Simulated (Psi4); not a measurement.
The aim was a calculation of C4H10, triplet, at the geometry of the source list (a higher spin typed on purpose: for a closed-shell molecule this is an excited state) with SCAN/6-31G (Psi4 1.11).

Psi4 was given this input:
```
memory 2 GB

molecule {
0 3
C    -0.03590000    1.36340000   -0.48850000
C     0.02980000    0.12190000    0.39650000
C     1.26030000   -0.71250000    0.05250000
C    -1.23910000   -0.71120000    0.23980000
H     0.85810000    1.97080000   -0.36510000
H    -0.11450000    1.07820000   -1.53570000
H    -0.90090000    1.97170000   -0.23340000
H     0.10820000    0.44330000    1.44170000
H     2.16890000   -0.12850000    0.18190000
H     1.21320000   -1.04820000   -0.98150000
H     1.32210000   -1.58850000    0.69450000
H    -1.20550000   -1.58720000
H    -2.11770000   -0.12630000    0.50310000
H    -1.34700000   -1.04690000   -0.78970000
}

set {
  basis 6-31g
  reference uks
}

energy('scan')
print_variables()
```

It wrote (shortened):

```
Traceback (most recent call last):
  File "psi4", line 375, in <module>
  File "<string>", line 15, in <module>
  File "site-packages/psi4/driver/molutil.py", line 285, in geometry
  File "site-packages/qcelemental/molparse/from_string.py", line 263, in from_string
  File "site-packages/qcelemental/molparse/from_string.py", line 237, in from_string
  File "site-packages/qcelemental/molparse/from_string.py", line 218, in parse_as_psi4_ish

qcelemental.exceptions.MoleculeFormatError: Unprocessable Molecule remnants under [psi4, xyz, xyz+, psi4+]:
H    -1.20550000   -1.58720000

Printing out the relevant lines from the Psithon --> Python processed input file:
    from psi4.driver.wrapper_database import database, db, DB_RGT, DB_RXN
    from psi4.driver.wrapper_autofrag import auto_fragments
    psi4_io = core.IOManager.shared_object()
    core.set_memory_bytes(2000000000)

--> geometry("""
    0 3
    C    -0.03590000    1.36340000   -0.48850000
    C     0.02980000    0.12190000    0.39650000
    C     1.26030000   -0.71250000    0.05250000
    C    -1.23910000   -0.71120000    0.23980000

!------------------------------------------------------------------!
!                                                                  !
!  Unprocessable Molecule remnants under [psi4, xyz, xyz+, psi4+]: !
! H    -1.20550000   -1.58720000                                   !
!                                                                  !
!------------------------------------------------------------------!
```

**Question.** Diagnose this run.

**Answer.** The z coordinate of atom 12 was lost. The program stops before any SCF cycle: `qcelemental.exceptions.MoleculeFormatError: Unprocessable Molecule remnants under [psi4, xyz, xyz+, psi4+]:`. Mend: give three coordinates.
```diff
-H    -1.20550000   -1.58720000
+H    -1.20550000   -1.58720000    0.88380000
```
The mended run converges to -157.97284 Eh.
